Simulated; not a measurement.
C4H8O can be A, `C/C=C\OC`, or B, `CC(C)C=O`.

Gas-phase electronic energies from the program, PBE0-D4/def2-TZVP geometries. CCSD(T)/CBS is the MP2 limit (def2-TZVPP, def2-QZVPP) plus CCSD(T) − MP2 in def2-TZVPP, frozen cores. DFT in def2-TZVPP. B3LYP here is the variant with VWN-RPA as its local correlation; programs differ in this. Each species was taken in one conformer, which may not be the lowest.

Problem. Which isomer does CCSD(T)/CBS put lower? Give the gap. (Estimate.)

Solution. Computed: B, by 85.2 kJ/mol.

Problem. Give E(B) − E(A) in kJ/mol with CCSD(T)/def2-TZVPP, CCSD(T)/def2-SVP, ωB97M-V, PBE0-D4, CCSD/def2-TZVPP, B3LYP-D4, PBE-D4. (Estimate.)

Solution. The calculation gave: CCSD(T)/def2-TZVPP -87.6, CCSD(T)/def2-SVP -99.5, ωB97M-V -84.8, PBE0-D4 -81.5, CCSD/def2-TZVPP -87.5, B3LYP-D4 -76.8, PBE-D4 -78.8. None reverses the order clearly.

Problem. Does the order hold for the free energy at 298.15 K (harmonic terms from PBE0-D4)? (Best estimate.)

Solution. The program gave: Yes: G(B) − G(A) = -82.1 kJ/mol, for one conformer each. Modes under 60 cm⁻¹, often nearly free rotors, make the harmonic entropy too high.

Largest T1 diagnostic: 0.012.

At CCSD(T), def2-SVP lies −14.3 kJ/mol from the extrapolated value and def2-TZVPP −2.3 kJ/mol. Leaving LDA and LC-ωPBE aside and taking each functional with its dispersion term where it has one, the values, not all of them listed here, spread over 12.2 kJ/mol, from PBE-QIDH to BLYP-D4. LDA lies +7.0 kJ/mol from PBE without D4.

Wall-clock times of runs on species here (13 atoms): BLYP-D4/def2-TZVPP single point (2 runs), 0.75 to 1.7 s each; B3LYP-D4/def2-TZVPP single point (2 runs), 1.6 to 3.4 s each; wB97M-V/def2-TZVPP single point (2 runs), 3.1 to 7.5 s each; PBE0-D4/def2-TZVP vibrational analysis (2 runs), 59 s to 2.2 min each. They ran on 4 threads of AMD EPYC 9R45 or Intel Xeon Platinum 8375C. The hosts were shared, so the times are rough. The program was a development build.
